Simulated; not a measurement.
Compare A (`F[C@@H]1CC[C@H]1F`) with its isomer B (`FCC1(F)CC1`).

Isolated molecules relaxed with PBE0-D4/def2-TZVP; ΔE leaves out vibrations. CBS: MP2 limit from def2 TZ/QZ plus the TZ coupled-cluster correction, frozen cores. Functionals use def2-TZVPP. B3LYP here is the variant with VWN-RPA as its local correlation; programs differ in this. Each species was taken in one conformer, which may not be the lowest.

Question: Which is lower in electronic energy at CCSD(T)/CBS, and by how much? (Best estimate.)

Answer: The calculation gave: A, by 36.9 kJ/mol.

Question: Give E(B) − E(A) in kJ/mol with PBE0-D4, B3LYP, ωB97M-V, PBE-D4, HF/def2-TZVPP, CCSD(T)/def2-TZVPP, CCSD/def2-TZVPP. (An estimate is asked.)

Answer: The calculation gave: PBE0-D4 35.6, B3LYP 29.8, ωB97M-V 34.4, PBE-D4 34.2, HF/def2-TZVPP 31.5, CCSD(T)/def2-TZVPP 36.5, CCSD/def2-TZVPP 36.1. None reverses the order clearly.

Largest T1 diagnostic: 0.011.

In def2-TZVPP, CCSD(T) changes the Hartree–Fock value by +5.1 kJ/mol (the triples alone add +0.5 kJ/mol) and MP2 changes it by +3.4 kJ/mol.

Wall-clock times of runs on species here (12 atoms): PBE-D4/def2-TZVPP single point (2 runs), 1.1 to 2.3 s each; CCSD(T)/def2-TZVPP single point (2 runs), 78 s to 3.7 min each. They ran on 4 threads of AMD EPYC 9R45 or Arm Neoverse V2. The hosts were shared, so the times are rough. The program was a development build.
